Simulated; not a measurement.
Born–Oppenheimer molecular dynamics of FH₇Si₂ (10 atoms, charge 0, multiplicity 1). It starts from a rough guess of a transition structure, not a stationary point.

Computed with UKS BLYP-D4/STO-3G.

```json
{
 "ensemble": "NVE (velocity Verlet)",
 "time step": "0.5 fs",
 "steps asked": "150",
 "starting velocities drawn for": "100 K",
 "seed": "581383"
}
```

Frames 2.5 fs apart, positions in Å.

Velocities at 10.0 fs (Å/ps):

```
Si 1.25 -0.27 3.92
F 1.56 1.60 -2.83
H -18.43 27.00 -4.95
H -42.82 8.53 -22.82
Si -0.61 -1.94 0.13
H 70.98 5.02 -9.47
H -68.99 -7.64 -19.93
H 4.35 3.12 0.25
H 10.70 -13.85 0.19
H -2.99 9.32 -2.70
```

```xyz
10
Properties=species:S:1:pos:R:3 time_fs=10.0 energy_less_start_eV=-0.691 T=766
Si -0.162 -0.868 0.212
F 1.671 -0.651 -0.542
H -0.399 -1.895 -0.860
H -1.157 -1.240 1.220
Si -0.689 1.266 -0.460
H 2.185 -0.760 0.396
H 0.743 -1.019 1.257
H -0.147 2.294 0.416
H -0.087 1.465 -1.779
H -2.099 1.495 -0.660
10
Properties=species:S:1:pos:R:3 time_fs=12.5 energy_less_start_eV=-0.770 T=844
Si -0.163 -0.869 0.221
F 1.679 -0.647 -0.547
H -0.428 -1.815 -0.856
H -1.293 -1.214 1.140
Si -0.690 1.261 -0.460
H 2.323 -0.738 0.297
H 0.650 -1.051 1.278
H -0.140 2.300 0.416
H -0.062 1.435 -1.773
H -2.112 1.518 -0.662
10
Properties=species:S:1:pos:R:3 time_fs=15.0 energy_less_start_eV=-1.059 T=1122
Si -0.174 -0.869 0.230
F 1.695 -0.643 -0.551
H -0.422 -1.742 -0.853
H -1.448 -1.177 1.009
Si -0.690 1.255 -0.460
H 2.397 -0.706 0.105
H 0.704 -1.109 1.423
H -0.140 2.299 0.409
H -0.042 1.416 -1.757
H -2.121 1.534 -0.654
10
Properties=species:S:1:pos:R:3 time_fs=17.5 energy_less_start_eV=-0.918 T=986
Si -0.191 -0.867 0.245
F 1.710 -0.638 -0.561
H -0.379 -1.719 -0.893
H -1.560 -1.129 0.842
Si -0.688 1.249 -0.461
H 2.544 -0.681 -0.010
H 0.762 -1.169 1.532
H -0.148 2.290 0.397
H -0.028 1.413 -1.742
H -2.111 1.538 -0.637
10
Properties=species:S:1:pos:R:3 time_fs=20.0 energy_less_start_eV=-0.824 T=897
Si -0.211 -0.865 0.267
F 1.726 -0.633 -0.576
H -0.297 -1.730 -0.954
H -1.614 -1.087 0.677
Si -0.685 1.243 -0.462
H 2.696 -0.661 -0.090
H 0.734 -1.206 1.518
H -0.157 2.285 0.390
H -0.020 1.425 -1.741
H -2.092 1.530 -0.619
10
Properties=species:S:1:pos:R:3 time_fs=22.5 energy_less_start_eV=-1.053 T=1114
Si -0.233 -0.865 0.290
F 1.751 -0.627 -0.590
H -0.180 -1.731 -0.968
H -1.638 -1.075 0.556
Si -0.680 1.238 -0.463
H 2.713 -0.638 -0.217
H 0.614 -1.220 1.402
H -0.162 2.292 0.393
H -0.020 1.449 -1.749
H -2.088 1.511 -0.603
10
Properties=species:S:1:pos:R:3 time_fs=25.0 energy_less_start_eV=-0.745 T=824
Si -0.258 -0.864 0.308
F 1.780 -0.621 -0.604
H -0.049 -1.703 -0.907
H -1.671 -1.108 0.497
Si -0.672 1.233 -0.464
H 2.694 -0.614 -0.342
H 0.491 -1.242 1.322
H -0.165 2.302 0.402
H -0.033 1.476 -1.758
H -2.102 1.483 -0.593
10
Properties=species:S:1:pos:R:3 time_fs=27.5 energy_less_start_eV=-1.138 T=1196
Si -0.288 -0.863 0.315
F 1.804 -0.613 -0.622
H 0.069 -1.669 -0.804
H -1.713 -1.183 0.494
Si -0.662 1.230 -0.464
H 2.814 -0.586 -0.412
H 0.474 -1.312 1.426
H -0.173 2.304 0.408
H -0.057 1.500 -1.762
H -2.114 1.446 -0.586
10
Properties=species:S:1:pos:R:3 time_fs=30.0 energy_less_start_eV=-0.894 T=965
Si -0.323 -0.861 0.320
F 1.831 -0.605 -0.641
H 0.169 -1.678 -0.730
H -1.734 -1.284 0.526
Si -0.651 1.228 -0.463
H 2.902 -0.554 -0.473
H 0.479 -1.373 1.591
H -0.184 2.295 0.410
H -0.085 1.516 -1.767
H -2.103 1.401 -0.582
10
Properties=species:S:1:pos:R:3 time_fs=32.5 energy_less_start_eV=-0.927 T=994
Si -0.357 -0.861 0.328
F 1.869 -0.596 -0.659
H 0.244 -1.733 -0.700
H -1.720 -1.389 0.567
Si -0.641 1.228 -0.462
H 2.858 -0.523 -0.548
H 0.418 -1.360 1.663
H -0.194 2.284 0.416
H -0.107 1.519 -1.779
H -2.078 1.357 -0.579
10
Properties=species:S:1:pos:R:3 time_fs=35.0 energy_less_start_eV=-1.093 T=1155
Si -0.390 -0.867 0.341
F 1.906 -0.586 -0.678
H 0.269 -1.789 -0.665
H -1.685 -1.480 0.602
Si -0.632 1.229 -0.460
H 2.859 -0.480 -0.613
H 0.289 -1.260 1.615
H -0.196 2.281 0.434
H -0.117 1.510 -1.793
H -2.064 1.323 -0.579
10
Properties=species:S:1:pos:R:3 time_fs=37.5 energy_less_start_eV=-1.018 T=1084
Si -0.420 -0.877 0.353
F 1.938 -0.576 -0.698
H 0.235 -1.811 -0.596
H -1.666 -1.554 0.623
Si -0.623 1.230 -0.458
H 2.988 -0.420 -0.664
H 0.161 -1.105 1.542
H -0.190 2.283 0.458
H -0.114 1.488 -1.802
H -2.071 1.310 -0.582
```

Of the whole run (75 fs, mean temperature of the second half 1142 K): The conserved energy stayed within 0.56 meV per atom of its start (net change -0.21 meV per atom), so the integration is sound. The system heated up, since it started high on the potential surface and ran downhill. A run of 0.075 ps of so small a system gives no equilibrium averages. The orbitals stay closed-shell, which can raise the energy where a bond breaks towards radicals; this wasn't checked here. Limits of this set-up: minimal basis.

Time of the run: 7.7 min on 1 thread of Arm Neoverse N1 (shared host), peak memory 0.1 GiB.
